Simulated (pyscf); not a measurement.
# Routes from H₂B–Cl (SMILES BCl) + SiH₄ (SMILES [SiH4])

Candidate steps break at most two bonds and form at most two. Each was searched with GFN2-xTB (tblite) first. Single points on ωB97X-D3(BJ)/def2-SVP structures (PySCF, gas phase). MP2 and CC: frozen core, UHF for open shells. ΔMP2 is the change of the MP2 total energy from the triple- to the quadruple-zeta basis. Energies: CCSD(T)/def2-TZVPP + ΔMP2(QZVPP), kJ/mol, from the separated reactants, singlet surface.

```json
[
 {"products": "BH₃ + H₃Si–Cl", "type": "four-centre exchange", "ΔE‡": "55.8", "ΔE": "+12.2", "ΔG‡ 298 K": "105.9", "ΔG‡ 900 K": "189.0", "ν‡ (cm⁻¹)": "329i"},
 {"products": "H₂B–SiH₃ + HCl", "type": "four-centre exchange", "ΔE‡": "145.9", "ΔE": "+119.9", "ΔG‡ 298 K": "181.1", "ΔG‡ 900 K": "253.7", "ν‡ (cm⁻¹)": "677i"}
]
```

Row 1: On the product side the descent ends in a complex, 26.9 kJ/mol under the separated species and 60.4 kJ/mol under the saddle at ωB97X-D3(BJ)/def2-TZVP. Row 2: On the product side the descent ends in a complex (not fully relaxed), 28.2 kJ/mol under the separated species and 47.4 kJ/mol under the saddle at ωB97X-D3(BJ)/def2-TZVP. 

Candidates for which no direct saddle was found, with how the search ended (this doesn't prove that none exists):
- H₃Si–BH–Cl + H₂: search ended without exactly one imaginary mode

Plain bond fissions and candidates not yet searched are not listed, and one of them may be faster. Each barrier is that of the saddle found; lower ones may exist. The CCSD(T) − MP2 part came from the unnamed code, without density fitting, on the same reference.
